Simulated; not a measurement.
**Si2Cl (quartet): inputs that go wrong**

2 inputs are run for Si2Cl (quartet) as typed; the log has to tell whether the result can be used and what must change.

Method: the settings change from run to run; program: unnamed code, Gaussian basis.

19 further runs of the same task are left out: 8 that didn't finish, 11 set aside as unsound or not needed.

## (1) What is computed

The geometry is a PBE0/def2-TZVP stationary point (not a proven minimum).

3 atoms, charge 0, spin multiplicity 4.

Atoms are counted from 1 here; the program's logs count them from 0.

Bond lengths: Cl1–Si2 2.077 Å, Si2–Si3 2.325 Å. Angles: Cl1–Si2–Si3 112.0°.

## (2) Attempt 1

The input, in.yaml:

```yaml
crystal:
  periodic: [false, false, false]
  atoms:
    - {symbol: Cl, position_ang: [0.000000, -0.369686, 1.635032]}
    - {symbol: Si, position_ang: [0.000000, 0.849888, -0.046560]}
    - {symbol: Si, position_ang: [0.000000, -0.383225, -2.017380]}
basis:
  gaussian: {orbitals: cc-pVDZ}
magnetization: {spin_polarized: false, initial_magnetization: 3}
correlation: {active_space: {window: {electrons: 5, orbitals: 5}, places: [1, 2]}}
scf: {lower_state_search: full}
```

Run with:

```sh
dft run in.yaml --threads 1 --pin off --events-out ev --progress --plain --max-ram 2393MiB
```

Log:

```text
Error: invalid value for `correlation.active_space`: name one of window, places and ras
```

It took 0.03 s on 1 thread of Intel Xeon 6975P-C, shared host.

What is wrong: The run was refused. The active space is defined twice. Cure: keep one definition.

## (3) Attempt 2

The input, in.yaml:

```yaml
crystal:
  periodic: [false, false, false]
  atoms:
    - {symbol: Cl, position_ang: [0.000000, -0.369686, 1.635032]}
    - {symbol: Si, position_ang: [0.000000, 0.849888, -0.046560]}
    - {symbol: Si, position_ang: [0.000000, -0.383225, -2.017380]}
basis:
  gaussian: {orbitals: cc-pVDZ}
magnetization: {spin_polarized: false, initial_magnetization: 3}
correlation: {method: fic_mrcisd_q, electrons: valence, active_space: {window: {electrons: 5, orbitals: 5}, states: [{multiplicity: 4, weights: [-1, 1]}]}}
```

Same command.

Log:

```text
Error: set 0 asks for 2 states and needs as many positive weights; it has [-1.0, 1.0]
```

It took 0.03 s on 1 thread of Intel Xeon 6975P-C, shared host.

What is wrong: The run was refused. The list of states asked for (weights, spin or count) can't be met. Fix: mend what the message names.

## (4) Summary

| attempt | level | ended | cause | time |
| --- | --- | --- | --- | --- |
| 1 | CASSCF(5,5)/cc-pVDZ | refused | the active space is defined twice | 0.03 s |
| 2 | MRCISD+Q(5,5)/cc-pVDZ | refused | the list of states asked for (weights, spin or count) can't be met | 0.03 s |

2 refused.
